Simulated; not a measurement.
Input (CCSD(T)/aug-cc-pVDZ):

Input:
```yaml
crystal:
  periodic: [false, false, false]
  atoms:
    - {symbol: O, position_ang: [0.89541029, -0.76995511, -0.01968689]}
    - {symbol: C, position_ang: [-0.45895806, -0.20397243, 0.20135540]}
    - {symbol: O, position_ang: [-0.57728033, 1.03717373, -0.06337258]}
    - {symbol: H, position_ang: [1.37621960, 0.03121290, -0.27699242]}
    - {symbol: H, position_ang: [-1.16751096, -0.94512725, -0.26666413]}
basis:
  gaussian:
    orbitals: aug-cc-pVDZ
total_charge: -1
magnetization: {spin_polarized: true, initial_magnetization: 1}
correlation: {method: ccsd_t, electrons: outside_noble_gas}
output: {forces: true}
```

Output:

```
Functional definition: HF
integrals: 0.14 GiB planned
844 factors; integrals over basis functions are off by at most 7.1e-4 eV
mean field: 0.20 GiB planned
mean field evaluation 1: about -5132.7329 eV, gradient 2.0e1 eV
mean field evaluation 2: about -5132.7339 eV, gradient 2.0e1 eV
mean field evaluation 4: about -5135.1538 eV, gradient 3.1e0 eV
mean field evaluation 8: about -5135.4683 eV, gradient 2.9e-1 eV
mean field evaluation 16: about -5135.1527 eV, gradient 3.1e0 eV
mean field evaluation 32: about -5135.4710 eV, gradient 2.4e-1 eV
mean field evaluation 64: about -5134.6388 eV, gradient 2.1e-1 eV
mean field evaluation 96: about -5134.1130 eV, gradient 7.9e-2 eV
mean field -5135.47149584 eV, -188.7250965244 hartree, gradient 5.6e-6 eV, S^2 0.764588; 5 other end points of the search recorded, 0 dependent functions left out
determinant -5135.47149584 eV, -188.7250965244 hartree, with singles and doubles -5150.72314249 eV, -189.2855842009 hartree
determinant -5134.63919813 eV, -188.6945101477 hartree, with singles and doubles -5149.99685047 eV, -189.2588934616 hartree
3 core orbitals not correlated
reference -5135.47149584 eV, -188.7250965244 hartree; 10, 9 occupied and 74, 75 virtual orbitals, 844 factors
densities: 0.87 GiB planned
second order -14.92451734 eV of doubles, -0.00000000 eV of singles
coupled cluster: 0.61 GiB planned
cycle   1  -15.22602868 eV  change   -4.1e-1 eV  update   3.8e-2
cycle   2  -15.26304426 eV  change   -3.7e-2 eV  update   1.3e-2
cycle   3  -15.26700477 eV  change   -4.0e-3 eV  update   1.5e-2
cycle   4  -15.27255739 eV  change   -5.6e-3 eV  update   9.8e-3
cycle   5  -15.27722185 eV  change   -4.7e-3 eV  update   7.0e-3
cycle   6  -15.27937968 eV  change   -2.2e-3 eV  update   4.1e-3
cycle   7  -15.27986878 eV  change   -4.9e-4 eV  update   2.5e-3
cycle   8  -15.28035232 eV  change   -4.8e-4 eV  update   1.7e-3
cycle   9  -15.28008352 eV  change    2.7e-4 eV  update   1.1e-3
cycle  10  -15.28019042 eV  change   -1.1e-4 eV  update   7.2e-4
cycle  11  -15.28034033 eV  change   -1.5e-4 eV  update   4.9e-4
cycle  12  -15.28051492 eV  change   -1.7e-4 eV  update   3.5e-4
cycle  13  -15.28049148 eV  change    2.3e-5 eV  update   2.5e-4
cycle  14  -15.28054029 eV  change   -4.9e-5 eV  update   1.9e-4
cycle  15  -15.28050594 eV  change    3.4e-5 eV  update   1.3e-4
cycle  16  -15.28056327 eV  change   -5.7e-5 eV  update   7.7e-5
cycle  17  -15.28058797 eV  change   -2.5e-5 eV  update   3.7e-5
cycle  18  -15.28059845 eV  change   -1.0e-5 eV  update   2.1e-5
cycle  19  -15.28060252 eV  change   -4.1e-6 eV  update   1.3e-5
cycle  20  -15.28060199 eV  change    5.3e-7 eV  update   7.5e-6
cycle  21  -15.28060032 eV  change    1.7e-6 eV  update   3.8e-6
cycle  22  -15.28060083 eV  change   -5.1e-7 eV  update   2.3e-6
cycle  23  -15.28060174 eV  change   -9.1e-7 eV  update   1.2e-6
perturbative correction -0.55938935 eV, -0.0205571796 hartree
the calculation of the forces begins
Total energy: -5151.31148693 eV, -189.3072054605 hartree
Atom 0 at     0.895410    -0.769955    -0.019687 Å, force     0.025757    -0.292724     0.116668 eV/Å
Atom 1 at    -0.458958    -0.203972     0.201355 Å, force     0.148464    -0.717943    -0.029147 eV/Å
Atom 2 at    -0.577280     1.037174    -0.063373 Å, force    -0.157305     0.923494    -0.087309 eV/Å
Atom 3 at     1.376220     0.031213    -0.276992 Å, force     0.134702     0.197240    -0.049540 eV/Å
Atom 4 at    -1.167511    -0.945127    -0.266664 Å, force    -0.151618    -0.110067     0.049329 eV/Å
Dipole moment:     0.190451    -0.146078    -0.214161 e Å
```
